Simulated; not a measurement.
Rock-salt SrTe was calculated with PBE+SOC (PAW).

Numerical settings: plane-wave cutoff 520 eV, 10×10×10 k mesh, Fermi–Dirac smearing 0.01 eV, PAW data made under PBE.

The cell has the measured lattice: a = b = c = 6.640 Å, α = β = γ = 90.00°.

Task: Give the computed band gap, smallest direct gap on the k points sampled and Γ–Γ gap.

Result: 
- band gap = 1.42 eV (indirect)
- smallest direct gap on the k points sampled = 2.19 eV
- Γ–Γ gap = 2.63 eV

Note: cell and atoms aren't relaxed at this level (pressure 1.2 GPa).

The computed numbers hold no vibrational or temperature effects.

It cost roughly 50 core-seconds of CPU time.
